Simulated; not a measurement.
Mulliken charges of C3H4F, SMILES `[CH]=CCF` radical from B3LYP/def2-TZVPP (PBE0-D4/def2-TZVP geometry).

| atom | x (Å) | y (Å) | z (Å) | charge (e) |
| --- | --- | --- | --- | --- |
| C1 | -0.126 | 1.371 | -0.737 | -0.180 |
| C2 | -0.203 | 0.090 | -0.506 | -0.120 |
| C3 | 0.325 | -0.577 | 0.721 | 0.130 |
| F4 | -0.670 | -1.338 | 1.311 | -0.246 |
| H5 | -0.390 | 2.069 | -1.517 | 0.145 |
| H6 | -0.664 | -0.574 | -1.244 | 0.112 |
| H7 | 0.675 | 0.159 | 1.448 | 0.082 |
| H8 | 1.145 | -1.257 | 0.468 | 0.077 |

Question: By hand: the dipole of these point charges (1 e Å = 4.8032 D).

Answer: Σ q r = (0.267, 0.149, -0.240) e Å, of length 0.389 e Å = 1.87 D.

Question: How does the dipole of the full density compare? (Estimate.)

Answer: Computed: (0.195, 0.134, -0.275) e Å, 1.74 D; the point charges give 1.07 times that, at 12° from its direction.

Point charges leave out the atoms' own dipoles, such as those of lone pairs, and Mulliken's split depends on the basis, so the close match here is no proof of good charges.

B3LYP here is the variant with VWN-RPA as its local correlation; programs differ in this.

Wall times of runs on this molecule (8 atoms): PBE0-D4/def2-TZVPP single point, 4.6 s; PBE0-D4/def2-TZVP relaxation, 39 s. They ran on 2 threads of AMD EPYC 7R13. The hosts were shared, so the times are rough. The program was a development build.
